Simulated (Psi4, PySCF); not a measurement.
Two rigid molecules brought together: CH4 ··· ClF (SMILES C and FCl). Monomers: optimised at B3LYP-D3(BJ) (def2-TZVP), held rigid. Orientation: lowest of the rigid-body minima from ten starts at GFN2-xTB. R is the distance of the centres of mass, along which the second monomer moves.

Computed with: MP2/aug-cc-pVTZ = DF-MP2/aug-cc-pVTZ, frozen core, counterpoise-corrected (Psi4); RKS-LDA (SVWN5)/6-31G* = restricted LDA (SVWN5)/6-31G*, spherical d, no counterpoise correction (PySCF 2.14.0); HF/aug-cc-pVTZ, counterpoise-corrected (Psi4); SAPT0/jun-cc-pVDZ, frozen core (Psi4).

Interaction energies in kcal/mol:

```csv
R / Å,MP2/aug-cc-pVTZ,RKS-LDA (SVWN5)/6-31G*,HF/aug-cc-pVTZ
3.16,2.85,-2.91,8.55
3.30,0.56,-4.03,4.98
3.56,-1.11,-3.94,1.66
3.73,-1.33,-3.30,0.72
3.95,-1.24,-2.40,0.16
4.15,-1.03,-1.70,-0.04
4.44,-0.73,-0.97,-0.12
4.72,-0.51,-0.55,-0.11
5.22,-0.27,-0.19,-0.07
5.92,-0.12,-0.05,-0.04
6.93,-0.04,-0.01,-0.01
8.27,-0.01,0.00,-0.01
```

Problem. Predict the corresponding SAPT0/jun-cc-pVDZ column.

Solution. 3.16: 5.37; 3.30: 2.62; 3.56: 0.22; 3.73: -0.35; 3.95: -0.58; 4.15: -0.57; 4.44: -0.45; 4.72: -0.33; 5.22: -0.18; 5.92: -0.08; 6.93: -0.03; 8.27: -0.01 (kcal/mol).
